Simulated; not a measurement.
A run for the program: U-CCSD(T)/cc-pVDZ on CH, 2S+1 = 2, a point of a bond scan (R = 2.247 Å).

Input:
```yaml
crystal:
  periodic: [false, false, false]
  atoms:
    - {symbol: C, position_ang: [-0.00000000, -0.00000000, -0.16050996]}
    - {symbol: H, position_ang: [0.00000000, 0.00000000, 2.08662948]}
basis:
  gaussian:
    orbitals: cc-pVDZ
magnetization: {spin_polarized: true, initial_magnetization: 1}
correlation: {method: ccsd_t, electrons: outside_noble_gas}
scf: {omitted_lower_state_checks: [cluster_reference]}
```

The head of its log:

```
WARN dft: RAYON_NUM_THREADS=1 ignored (pool sized by the plan → 1); use --threads N
Functional definition: HF
these checks for a lower state are left out or cut short: cluster_reference
integrals: 0.00 GiB planned
177 factors; integrals over basis functions are off by at most 1.6e-3 eV
mean field: 0.04 GiB planned
mean field evaluation 1: about -1035.6680 eV, gradient 1.1e1 eV
mean field evaluation 2: about -1035.6684 eV, gradient 1.1e1 eV
mean field evaluation 4: about -1037.2253 eV, gradient 2.1e0 eV
mean field evaluation 8: about -1037.1254 eV, gradient 1.0e-1 eV
mean field evaluation 16: about -1039.1399 eV, gradient 1.2e-4 eV
mean field evaluation 32: about -1039.1399 eV, gradient 2.2e-6 eV
mean field evaluation 64: about -1039.0980 eV, gradient 3.0e-1 eV
mean field evaluation 96: about -1039.0033 eV, gradient 2.6e-2 eV
mean field evaluation 128: about -1037.4300 eV, gradient 2.5e0 eV
mean field -1039.13986525 eV, -38.1876856936 hartree, gradient 2.1e-6 eV, S^2 1.634818; 16 other end points of the search recorded, 0 dependent functions left out
1 core orbitals not correlated
reference -1039.13986525 eV, -38.1876856936 hartree; 3, 2 occupied and 15, 16 virtual orbitals, 177 factors
```

**Question.** Predict the final total energy.

**Answer.** -38.2734 hartree (reference determinant -38.1877, T1 diagnostic 0.058). Its determinant has ⟨S²⟩ = 1.63, a mixture of spin states.
